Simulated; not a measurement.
Reading a saddle point

A first-order saddle point of CH$_{6}$BN, singlet, PBE0-D4/def2-TZVP, with one imaginary mode of 1364i cm⁻¹:

```csv
atom,x (Å),y (Å),z (Å)
B1,-0.6257,-0.0681,-0.5555
C2,0.4271,0.5740,0.7641
N3,-0.0975,-1.2251,-0.9727
H4,0.5451,-0.5151,0.0647
H5,-1.5287,0.6974,-0.7269
H6,1.3470,0.1631,1.2084
H7,0.6864,1.5460,0.3478
H8,-0.3014,0.6550,1.5691
H9,-0.4524,-1.8273,-1.6991
```

Program: an electronic-structure code. Basis: def2-TZVPP and def2-QZVPP. Cores are frozen in the correlated methods. Extrapolation: Hartree–Fock as exp(−7.88 √X), correlation as X^−2.97.

**Question.** Which contacts change along the imaginary mode, and what lies on either side? (A judgement: the text doesn't fix the answer.)

**Answer.** By the calculation: The step is CH₆BN ([CH3][BH][NH2]) → BNH₂ ([BH][NH]) + CH₄, with the molecules in contact on both sides. Shortening one way: C2–H4; lengthening the same way: B1–C2, N3–H4.
```json
{"pair": "C2–H4", "one side (Å)": "2.81", "saddle (Å)": "1.30", "other side (Å)": "1.09"}
{"pair": "B1–C2", "one side (Å)": "1.57", "saddle (Å)": "1.81", "other side (Å)": "3.66"}
{"pair": "N3–H4", "one side (Å)": "1.01", "saddle (Å)": "1.41", "other side (Å)": "3.26"}
```

**Question.** Which side is lower, and how far does the saddle lie above each? (To be estimated.)

**Answer.** By the calculation: The side with B1–C2, N3–H4 short is lower by 132.8 kJ/mol; the saddle lies 340.9 kJ/mol above it and 208.2 kJ/mol above the other (CCSD(T) at an estimated basis limit (MP2 extrapolated from triple and quadruple zeta, plus CCSD(T) − MP2 in triple zeta); electronic energies).

No T1 diagnostic of these runs exceeds 0.015.

Labels in which every atom is bracketed show which atoms are joined, not bond orders.

For scale, one of the runs: CCSD(T)/def2-TZVPP, 177 basis functions, launched by `dft run in.yaml --threads 2 --pin off --events-out ev --progress --plain --max-ram 4352MiB`. The run took 16 s on 2 CPU threads of an Intel Xeon Platinum 8488C (shared host), with 1.7 GiB of host memory at its peak.
